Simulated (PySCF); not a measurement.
Species: `c1cnncn1`. The columns A, B, C and D hold Mulliken, IAO, Hirshfeld and ESP-fitted charges (e) of one PBE0/pcSseg-1 density (PySCF), in a shuffled order. Coordinates in Å (PBE0-D3(BJ)/def2-SVP); the density's dipole moment is (-1.97, -1.67, 0.73) D.

```tsv
atom	x	y	z	A	B	C	D
C1	-0.748	-0.713	0.293	0.000	+0.369	+0.041	+0.110
C2	-1.001	0.645	0.080	-0.058	+0.119	+0.014	+0.049
N3	-0.033	1.476	-0.283	-0.120	-0.163	-0.086	-0.198
N4	1.184	0.997	-0.441	-0.169	-0.519	-0.107	-0.240
C5	1.387	-0.300	-0.230	+0.095	+0.905	+0.079	+0.264
N6	0.472	-1.198	0.136	-0.262	-0.717	-0.145	-0.386
H7	-1.545	-1.405	0.593	+0.168	+0.042	+0.068	+0.131
H8	-1.998	1.079	0.202	+0.173	+0.038	+0.068	+0.127
H9	2.414	-0.651	-0.375	+0.175	-0.074	+0.067	+0.144
```

Q: Which column most likely holds the ESP-fitted charges?

A: B. Σ q r misses the density's dipole by 0.10 D (B), 0.38 D (D), 0.65 D (A), 1.35 D (C). Charges fitted to the outside potential are the only set here that is tied to the molecule's multipoles.

Q: And the Hirshfeld charges?

A: C. The mean sizes are 0.075 e (C), 0.136 e (A), 0.183 e (D), 0.327 e (B), and Hirshfeld charges are commonly the smallest of these schemes.

As computed, A = IAO, B = ESP-fitted, C = Hirshfeld, D = Mulliken. Hydrogens on carbon: IAO +0.17 to +0.17, ESP-fitted -0.07 to +0.04, Hirshfeld +0.07 to +0.07, Mulliken +0.13 to +0.14 e.

The Mulliken scheme gives each basis function's population to the atom it is centred on and halves the overlap population of two atoms between them. The IAO scheme counts the electrons in orthogonalised intrinsic atomic orbitals, a minimal basis polarised so that it spans the occupied orbitals exactly.

Geometry: PBE0-D3(BJ)/def2-SVP; no solvent, vibrations or thermal averaging.

Timing: the PBE0/pcSseg-1 NMR shielding run behind this (9 atoms in its input) needed 15 s of wall time on one thread of Arm Neoverse N1, with a peak memory of 0.53 GiB. The host was shared with other jobs, which can slow a run.
